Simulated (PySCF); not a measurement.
Substituent chemical shifts

Parent skeleton `[cH:1]1[cH:2][cH:3][o:4][cH:5]1`; one hydrogen on atom 1 is replaced by X. Hydrogens on one atom are averaged.

PySCF 2.14 calculation with geometry: GFN2-xTB and shielding tensors at PBE0/pcSseg-1 (GIAO); no solvent, equivalent nuclei averaged, relativity neglected, one computed conformer.

Shifts are taken against calculated references (same method and geometry level): TMS for ¹³C (186.93 ppm) and ¹H (31.72 ppm); ¹⁷O (336.08 ppm) vs H2O.

Parent (X = H): C1 116.7, C2 116.7, C3 147.1, O4 303.6, C5 147.1, H(C2) 6.70, H(C3) 7.57, H(C5) 7.57 ppm. Effects are Δδ = δ(X) − δ(H), positive for deshielding.

**Question.** Order these by the shift of C5, most shielded first.
A. X = CH2SiH3
B. X = OSiH3
C. X = SO3H
D. X = COOCH3

**Answer.** B (-13.1 ppm), A (-4.2 ppm), C (+3.8 ppm), D (+7.6 ppm).

**Question.** Order these by the shift of H(C2), most shielded first.
A. X = OSiH3
B. X = COOCH3
C. X = cPr
D. X = CH2SiH3
E. X = SO3H

**Answer.** C (-0.62 ppm), A (-0.37 ppm), D (-0.18 ppm), E (+0.21 ppm), B (+0.33 ppm).

**Question.** Order these by the shift of O4, most shielded first.
A. X = SO3H
B. X = cPr
C. X = CH2SiH3
D. X = OSiH3

**Answer.** D (-24.8 ppm), B (-7.7 ppm), C (-4.4 ppm), A (+3.8 ppm).

Unscaled 17O shifts of doubly bonded oxygen tend to come out too high, by tens of ppm or more. Experimental scales use liquid or dissolved standards, which lie at an offset from isolated H2O (liquid H2O: subtract about 36 ppm).

Run times: 7 timed runs behind this (PBE0/pcSseg-1 NMR shielding; inputs of 9 to 16 atoms) took 7.3 to 25 s of wall time each (median 20 s), on one thread (processor not recorded).
